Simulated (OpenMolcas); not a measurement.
**MP2/jul-cc-pV(D+d)Z run of MgSiH4O (SMILES [MgH][O][SiH3])**

What is the energy change on altering one bond length of MgSiH4O at MP2/jul-cc-pV(D+d)Z? 

Program for the calculation: OpenMolcas 26.06.

9 further runs of the same task are left out: 9 set aside as unsound or not needed.

**1. The structure to begin with**

The species is MgSiH4O (7 atoms), meant as a singlet with charge 0. As SMILES, `[MgH][O][SiH3]`. The shape is that of a PBE0-D4/def2-TZVP optimisation.

Bond lengths: Mg1–O2 1.795 Å, O2–Si3 1.611 Å, Mg1–H4 1.687 Å, Si3–H5 1.493 Å, Si3–H6 1.493 Å, Si3–H7 1.493 Å. Angles: Mg1–O2–Si3 179.9°, O2–Mg1–H4 180.0°, O2–Si3–H5 111.5°, O2–Si3–H6 111.5°, O2–Si3–H7 111.5°, H5–Si3–H6 107.4°, H5–Si3–H7 107.4°, H6–Si3–H7 107.4°.

**2. Energy and forces at MP2/jul-cc-pV(D+d)Z**

input.xyz

```xyz
7

Mg    -1.996200    -0.730800    -0.536500
O     -0.357000    -0.142800    -0.102800
Si     1.113900     0.387400     0.285700
H     -3.537300    -1.283600    -0.944300
H      1.836000     0.918800    -0.908200
H      1.049600     1.486200     1.294600
H      1.952200    -0.703400     0.865900
```

mol.input

```
>>> EXPORT MOLCAS_PRINT=2
&GATEWAY
BasLib=$CurrDir
Coord=input.xyz
Basis=jul-cc-pVDpdZ
Group=NoSym
&SEWARD
&SCF
PrOrbitals=1
&MBPT2
Frozen=7
Grdt
&ALASKA
```

The basis set jul-cc-pV(D+d)Z is read from a file made from the Basis Set Exchange's data (not shown).

Started as:

```sh
$ export MOLCAS_MEM=1860
$ pymolcas mol.input > mol.log
```

What it wrote:

```text
--- Start Module: gateway ---
[...]
--- Stop Module: gateway /rc=_RC_ALL_IS_WELL_ ---
[...]
      Basis functions          102
[...]
       Convergence after  10 Iterations
[...]
::    Total SCF energy                               -565.8194461944
[...]
      Total spin, S                                     0.0000000000
[...]
      Total electronic charge=   38.000000
      Total            charge=   -0.000000
[...]
--- Start Module: mbpt2 ---
[...]
WARNING!
Default frozen orbitals as non valence orbitals is overwritten by user input.
Default values:   5
[...]
       Reference weight ( Cref**2 )         =        0.89198
::    Total MBPT2 energy                             -566.1706280977
[...]
      Dipole Moment (debye):
      Origin of the operator (angstrom)=   -0.2933   -0.1188   -0.0862
                   X= -1.2469E+00               Y= -4.4838E-01               Z= -3.2960E-01           Total=  1.3654E+00
      Quadrupole Moment (debye*angstrom):
[...]
      Total MBPT2 calculations                           9.35     11.08
--- Stop Module: mbpt2 /rc=_RC_ALL_IS_WELL_ ---
[...]
--- Start Module: alaska ---
[...]
 *              Molecular gradients               *
 **************************************************
  Irreducible representation: a
 ------------------------------------------------------------------------------------------
                              X                       Y                       Z
 ------------------------------------------------------------------------------------------
  MG1               7.93803437891150E-03    2.84930280606721E-03    2.10038435737481E-03
  O2                1.43234073034115E-02    5.17600524672623E-03    3.78173223527911E-03
  SI3              -2.42888068919402E-02   -8.76439387668349E-03   -6.43082757164004E-03
  H4                1.45899464066090E-03    5.24646999605305E-04    3.85374064740374E-04
  H5                3.43278536232283E-04    3.10415780631068E-04   -8.65547184567106E-04
  H6               -2.03911963079534E-04    7.16396683362319E-04    6.67645970893638E-04
  H7                4.29003995855215E-04   -8.12373639695885E-04    3.61238127907448E-04
 ------------------------------------------------------------------------------------------
--- Stop Module: alaska /rc=_RC_ALL_IS_WELL_ ---
[...]
```

Run time: 25 s. Hardware: 1 thread of Arm Neoverse V1, shared host; peak memory 0.57 GiB.

**3. The distorted shape at the same level**

input.xyz

```xyz
7

Mg    -1.989771    -0.840665    -0.637376
O     -0.350571    -0.252665    -0.203676
Si     1.120329     0.277535     0.184824
H     -3.530871    -1.393465    -1.045176
H      1.842429     0.808935    -1.009076
H      1.049600     1.486200     1.294600
H      1.958629    -0.813265     0.765024
```

mol.input

```
* H4MgOSi MP2

&GATEWAY
  BasLib=$CurrDir
  Coord=input.xyz
  Basis=jul-cc-pVDpdZ
  Group=NoSym

&SEWARD

&SCF
  PrOrbitals=1

&MBPT2
  Frozen=7
  Grdt

&ALASKA
```

The basis set jul-cc-pV(D+d)Z is read from a file made from the Basis Set Exchange's data (not shown).

Started as:

```sh
$ export MOLCAS_MEM=1860
$ pymolcas mol.input > mol.log
```

What it wrote:

```text
--- Start Module: gateway ---
[...]
--- Stop Module: gateway /rc=_RC_ALL_IS_WELL_ ---
[...]
      Basis functions          102
[...]
       Convergence after  10 Iterations
[...]
::    Total SCF energy                               -565.8128283073
[...]
      Total spin, S                                     0.0000000000
[...]
      Total electronic charge=   38.000000
      Total            charge=   -0.000000
[...]
--- Start Module: mbpt2 ---
[...]
WARNING!
Default frozen orbitals as non valence orbitals is overwritten by user input.
Default values:   5
[...]
       Reference weight ( Cref**2 )         =        0.89086
::    Total MBPT2 energy                             -566.1644381276
[...]
      Dipole Moment (debye):
      Origin of the operator (angstrom)=   -0.2870   -0.2271   -0.1857
                   X= -1.2595E+00               Y= -6.7337E-01               Z= -5.3453E-01           Total=  1.5249E+00
      Quadrupole Moment (debye*angstrom):
[...]
      Total MBPT2 calculations                           9.26     11.08
--- Stop Module: mbpt2 /rc=_RC_ALL_IS_WELL_ ---
[...]
--- Start Module: alaska ---
[...]
 *              Molecular gradients               *
 **************************************************
  Irreducible representation: a
 ------------------------------------------------------------------------------------------
                              X                       Y                       Z
 ------------------------------------------------------------------------------------------
  MG1               8.52285457681745E-03    2.85584288072416E-03    2.06920422404888E-03
  O2                1.20286369439953E-02    4.04514077940021E-03    2.89684479900876E-03
  SI3              -2.16536327863075E-02   -3.37434207276575E-02   -2.94428923134000E-02
  H4                1.36546171025786E-03    5.31430136568756E-04    3.97550349250042E-04
  H5                7.92057208779617E-04   -3.97943962622493E-04   -1.81317397293768E-03
  H6               -1.95241470426571E-03    2.84984911787896E-02    2.61850077594379E-02
  H7                8.97037050832772E-04   -1.78954028519973E-03   -2.92540845349354E-04
 ------------------------------------------------------------------------------------------
--- Stop Module: alaska /rc=_RC_ALL_IS_WELL_ ---
[...]
```

Run time: 25 s. Hardware: 1 thread of Arm Neoverse V1, shared host; peak memory 0.57 GiB.

**4. Results**

Level: MP2/jul-cc-pV(D+d)Z, 7 core orbitals frozen.

| quantity | value |
| --- | --- |
| first shape: total energy | -566.17063 Eh |
| first shape: dipole moment (mean-field density) | 1.34 D |
| first shape: HOMO energy (Hartree–Fock orbitals) | -11.12 eV |
| first shape: LUMO energy (Hartree–Fock orbitals) | 0.45 eV |
| first shape: HOMO–LUMO gap (Hartree–Fock orbitals) | 11.57 eV |
| first shape: correlation energy (7 core orbitals frozen) | -351.2 mEh |
| first shape: largest force on an atom | 1.368 eV/Å |
| distorted shape: total energy | -566.16444 Eh |
| distorted shape: dipole moment (mean-field density) | 1.50 D |
| distorted shape: HOMO energy (Hartree–Fock orbitals) | -11.14 eV |
| distorted shape: LUMO energy (Hartree–Fock orbitals) | 0.45 eV |
| distorted shape: HOMO–LUMO gap (Hartree–Fock orbitals) | 11.59 eV |
| distorted shape: correlation energy (7 core orbitals frozen) | -351.6 mEh |
| distorted shape: largest force on an atom | 2.558 eV/Å |
| energy change with the Si3–H6 bond stretched from 1.493 to 1.642 Å | 0.168 eV |

With the Si3–H6 bond stretched from 1.493 to 1.642 Å the energy rises by 0.17 eV (16.3 kJ/mol). The first shape isn't relaxed at this level, so the change isn't measured from a minimum. The largest force (first shape) is 1.37 eV/Å: the shape isn't a stationary point for this species at this level. Mulliken charges (distorted shape) of the mean-field density run from -1.40 on O2 to +0.96 on Si3; they depend strongly on the basis.
